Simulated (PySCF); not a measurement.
C4H5F.
Atom-mapped SMILES: `[CH2:1]=[C:2]=[CH:3][CH2:4][F:5]` (hydrogens: H6, H7 on C1; H8 on C3; H9, H10 on C4)

Method: PBE0-D3(BJ)/def2-SVP geometry optimisation, gas phase (PySCF 2.14.0); density fitting, grid level 1; the optimiser is geomeTRIC in internal coordinates, started from a GFN2-xTB structure with every atom displaced at random (about 0.01 Å).

Step 0: E = -6931.4571 eV
```
atom  x, y, z in Å  |  force x, y, z in eV/Å
C1      2.0557    0.4734   -0.0051   -0.973   0.333  -0.963
C2      0.8578   -0.0428   -0.1202    0.361  -0.045   0.049
C3     -0.3394   -0.5604   -0.2492    1.092   0.682   0.401
C4     -1.5320    0.0801    0.2988   -1.973  -0.410   0.550
F5     -2.2360   -0.8100    1.1156    0.370   0.043  -0.102
H6      2.4200    1.1748   -0.7602    0.076   0.032  -0.087
H7      2.6872    0.2835    0.8291    0.670  -0.331   0.947
H8     -0.4450   -1.5025   -0.7413   -0.236  -0.905  -0.554
H9     -2.2660    0.3336   -0.4862    0.229   0.233  -0.212
H10    -1.3427    0.9632    0.9094    0.383   0.369  -0.030
```

Step 1: E = -6931.5521 eV
```
atom  x, y, z in Å  |  force x, y, z in eV/Å
C1      2.0378    0.5006   -0.0092    0.295  -0.045   0.219
C2      0.8644   -0.0562   -0.1313   -0.076   0.062   0.028
C3     -0.3316   -0.5739   -0.2374   -0.264  -0.170  -0.072
C4     -1.5726    0.0675    0.3189    0.468  -0.046  -0.039
F5     -2.2259   -0.8103    1.1413   -0.130  -0.030   0.058
H6      2.4196    1.2019   -0.7566    0.010   0.035  -0.036
H7      2.6861    0.2697    0.8512   -0.119   0.046  -0.182
H8     -0.4697   -1.5303   -0.7666    0.031   0.120   0.062
H9     -2.2473    0.3501   -0.5035   -0.142   0.012  -0.060
H10    -1.3011    0.9739    0.8838   -0.074   0.017   0.021
```

Question: Estimate the geometry and energy of step 2. (The exact step hangs on the optimiser's Hessian estimate; all steps are aligned on step 1, rigid shifts and turns removed.)

Answer: E = -6931.5567 eV, largest force 0.124 eV/Å
```
atom  x, y, z in Å  |  force x, y, z in eV/Å
C1      2.0453    0.4992   -0.0078    0.002  -0.037  -0.008
C2      0.8657   -0.0521   -0.1263    0.002   0.050   0.036
C3     -0.3309   -0.5737   -0.2347   -0.071  -0.005   0.027
C4     -1.5696    0.0658    0.3192    0.099   0.011  -0.074
F5     -2.2378   -0.8080    1.1382   -0.024  -0.045   0.048
H6      2.4220    1.2029   -0.7577   -0.001   0.003   0.001
H7      2.6965    0.2649    0.8419   -0.013   0.003  -0.020
H8     -0.4649   -1.5258   -0.7649    0.012   0.014  -0.001
H9     -2.2521    0.3443   -0.5038    0.000   0.009  -0.007
H10    -1.3145    0.9755    0.8867   -0.005  -0.003  -0.003
```

The energy changes by -0.0045 eV. The first-order estimate −F·Δx gives -0.0081 eV and the mean of the old and new forces, exact on a quadratic surface, -0.0045 eV. The step makes an angle of 68° with the force vector and moves no atom by more than 0.015 Å.

What follows is the cost of the whole optimisation. The run took 15 s of wall time on one thread of an Arm Neoverse V1 (shared host), and the process peaked at 0.38 GiB of memory.
